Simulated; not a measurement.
**AlF2H: rigid scan of one bond length, by script**

How does the energy of AlF2H change as one bond is stretched? Aim: a rigid scan of one bond length, for AlF2H, run from a script.

Program: an electronic-structure code through its Python package. Level of theory: r2SCAN/def2-SVP. These are calculated values, not measurements.

### 1 The system

Bond lengths: F1–Al2 1.836 Å, Al2–F3 1.831 Å, Al2–H4 1.667 Å. Angles: F1–Al2–F3 121.0°, F1–Al2–H4 118.0°, F3–Al2–H4 121.0°.

No structure file is read: the coordinates are typed or built in the script.

### 2 The code

The input, scan_alf2h.py:

```python
"""Potential curve of AlF2H along one bond."""

import warnings

import dft
from ase import Atoms
import numpy as np


def main() -> None:
    warnings.simplefilter("ignore", dft.DeckWarning)

    atoms = Atoms(["F", "Al", "F", "H"], positions=[
        (0.028, -1.0828, 1.454),
        (0.027, 0.0241, -0.0103),
        (-1.344, -0.02, -1.2234),
        (1.3446, 1.0184, -0.2406),
    ])
    alf2h = dft.Crystal.molecule_from_ase(atoms)

    symbols = [site.symbol for site in alf2h.cartesian_sites]
    start = np.array([site.position_ang for site in alf2h.cartesian_sites])
    axis = (start[0] - start[1]) / np.linalg.norm(start[0] - start[1])
    moving = [0]
    lengths, energies = [1.615, 1.689, 1.762, 1.836, 1.909, 1.982, 2.056, 2.166], []
    for length in lengths:
        xyz = start.copy()
        xyz[moving] += (length - np.linalg.norm(start[0] - start[1])) * axis
        point = dft.Crystal.molecule()
        for symbol, place in zip(symbols, xyz):
            point = point.atom(symbol, place.tolist())
        calc = (
            point.calculation()
            .basis(gaussian="def2-SVP")
            .functional("r2SCAN")
        )
        report = calc.run().report
        energies.append(report["free_energy_ev"])
        print(f"r = {length:6.3f} A  E = {energies[-1]:.5f} eV  <S^2> = {abs(report['mean_field']['state']['spin_squared']):.3f}")

    # quartic fit about the minimum
    fit = np.polynomial.Polynomial.fit(lengths, np.array(energies) - min(energies), 4).convert()
    roots = [r.real for r in fit.deriv().roots() if abs(r.imag) < 1e-9 and fit.deriv(2)(r.real) > 0]
    r_e = min(roots, key=lambda r: abs(r - lengths[int(np.argmin(energies))]))
    print(f"minimum of the fit at {r_e:.4f} A, force constant {fit.deriv(2)(r_e):.2f} eV/A^2")


if __name__ == "__main__":
    main()
```

### 3 The input behind the calls

The package turns the script's settings into the engine's input (first run):

```yaml
crystal:
  periodic: [false, false, false]
  atoms:
    - { symbol: F, position_ang: [0.02787982447922253, -0.9497777160514183, 1.2780269849255503] }
    - { symbol: Al, position_ang: [0.027, 0.0241, -0.0103] }
    - { symbol: F, position_ang: [-1.344, -0.02, -1.2234] }
    - { symbol: H, position_ang: [1.3446, 1.0184, -0.2406] }
basis:
  gaussian:
    orbitals: def2-SVP
hamiltonian:
  xc: r2scan
```

### 4 Launch

Run with:

```sh
python scan_alf2h.py
```

The program printed:

```text
r =  1.615 A  E = -12040.73741 eV  <S^2> = 0.000
r =  1.689 A  E = -12040.74260 eV  <S^2> = 0.000
r =  1.762 A  E = -12040.60345 eV  <S^2> = 0.000
r =  1.836 A  E = -12040.36474 eV  <S^2> = 0.000
r =  1.909 A  E = -12040.06705 eV  <S^2> = 0.000
r =  1.982 A  E = -12039.73193 eV  <S^2> = 0.000
r =  2.056 A  E = -12039.37176 eV  <S^2> = 0.000
r =  2.166 A  E = -12038.82480 eV  <S^2> = 0.000
minimum of the fit at 1.6527 A, force constant 30.69 eV/A^2
```

Wall time 7.7 s (1 thread of Intel Xeon Platinum 8488C (Sapphire Rapids), shared host); peak memory 0.18 GiB.

### 5 Inputs of later runs

The engine's inputs for some of the other runs:

Run 2, against run 1:

```diff
@@ -4 +4 @@
-    - { symbol: F, position_ang: [0.02787982447922253, -0.9497777160514183, 1.2780269849255503] }
+    - { symbol: F, position_ang: [0.02792013841820858, -0.9944012151150746, 1.3370586857828202] }
```

Run 5, against run 1:

```diff
@@ -4 +4 @@
-    - { symbol: F, position_ang: [0.02787982447922253, -0.9497777160514183, 1.2780269849255503] }
+    - { symbol: F, position_ang: [0.02803999066924818, -1.1270656717908096, 1.5125583369801088] }
```

Run 8, against run 1:

```diff
@@ -4 +4 @@
-    - { symbol: F, position_ang: [0.02787982447922253, -0.9497777160514183, 1.2780269849255503] }
+    - { symbol: F, position_ang: [0.028179999889780805, -1.2820418779983727, 1.7175738386060322] }
```

### 6 Run by run

One row for each of the 8 runs:

```
run  distance (Å)  energy from run 2 (eV)  SCF cycles  CPU time (s)
  1          1.61                  0.0052          14          0.88
  2          1.69                  0.0000          14          0.94
  3          1.76                  0.1392          14          0.93
  4          1.84                  0.3779          14          0.88
  5          1.91                  0.6755          14          0.89
  6          1.98                  1.0107          14          0.86
  7          2.06                  1.3708          14          0.86
  8          2.17                  1.9178          16          0.92
```

### 7 Outcome

| quantity | value |
| --- | --- |
| bond length at the fit's minimum | 1.6527 Å |
| runs compared | 8 |
| range of energy | 1.918 eV |
| lowest point, distance (Å) | 1.69 |

The lowest point, at 1.69, lies inside the range. The ends stand 0.00518 and 1.92 eV above it. The distance scanned is the script's pair 1, 0. The rest of the molecule is held rigid at a force-field or estimated start geometry, and the basis set is modest; single-reference methods fail as a bond breaks. The orbitals are restricted, so S² is zero by construction. 
